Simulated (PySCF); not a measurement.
Gas-phase reaction: 2 AlH + 3 F2 + Al(OH)3 = 3 AlF2OH + 2 H

Method: PySCF energies plus ideal-gas RRHO corrections (1 bar). † marks an energy on the PBE0/def2-TZVP geometry and frequencies; other levels use their own. MP2 and CCSD(T) freeze the core. 6-31G* has spherical d functions here. Open shells (unrestricted): H (multiplicity 2); the rest are closed-shell singlets. B3LYP is the form with VWN-RPA correlation. Al(OH)3, AlF2OH: computed as isolated molecules; such fragments, hydroxides, amides, oligomers or adducts are transient or little studied in the gas. MP2 isn't extrapolated to the basis-set limit. CCSD(T) isn't extrapolated to the basis-set limit.

```csv
level,"ΔH°(298 K), kJ"
B3LYP/6-31G*,[?]
B3LYP/def2-TZVP†,-2405
CCSD(T)/def2-SVP†,[?]
CCSD(T)/def2-TZVPP†,[?]
HF/def2-TZVP†,-2677
M06-2X/def2-TZVP†,[?]
MP2/def2-SVP†,-2566
PBE/def2-SVP,-2272
PBE/def2-TZVP†,-2327
PBE0/def2-TZVP,-2429
```

Task: Some entries are withheld; supply them.

Result: 
- B3LYP/6-31G*, ΔH°(298 K), kJ: -2314
- CCSD(T)/def2-SVP†, ΔH°(298 K), kJ: -2383
- CCSD(T)/def2-TZVPP†, ΔH°(298 K), kJ: -2450
- M06-2X/def2-TZVP†, ΔH°(298 K), kJ: -2513
